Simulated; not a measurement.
The structure below was handed to an optimiser as a first guess. [SiH4]+ (intended: bonds Si1–H2, Si1–H3, Si1–H4, Si1–H5), every atom displaced at random, sigma 0.30 A.

```xyz
5

Si    -0.0250    -0.1379    -0.1858
H      0.4087     0.9087    -0.2068
H     -0.9653     0.1372     1.0165
H      0.9101     0.2551     0.2677
H     -0.3285    -1.1630    -0.8917
```
Charge +1, spin multiplicity 2.

Method: Hartree-Fock/def2-TZVP, unrestricted as run.

After 9 energy evaluations the energy has fallen by 619.3 kJ/mol and the intended bonds are there. The end point (C2v): minimum.

Final geometry:
```xyz
5

Si    -0.2262    -0.1782     0.0161
H      0.4824     1.1335    -0.4776
H     -1.1662     0.0260     1.1037
H      1.2516     0.2289     0.3565
H     -0.3417    -1.2100    -0.9989
```

Another start of this set ends 16.43 kJ/mol lower at this level (one Si–H bond pulled out, leaving an H loosely held to [SiH3]+; that end against this one: H–Si 1.46/2.04 against 1.45/1.57 Å; sorted bond angles differing by up to 38°, perhaps another electronic state; C3v). At the end point <S²> = 0.76. Bonds are judged by distance (1.2 times the sum of covalent radii, 1.32 for bridging hydrogen, 1.5 where pieces are held stiffly; atoms across a flat four-ring of two O, N, S or halogen bridges, and doubly bridged s-block atoms, are not joined).
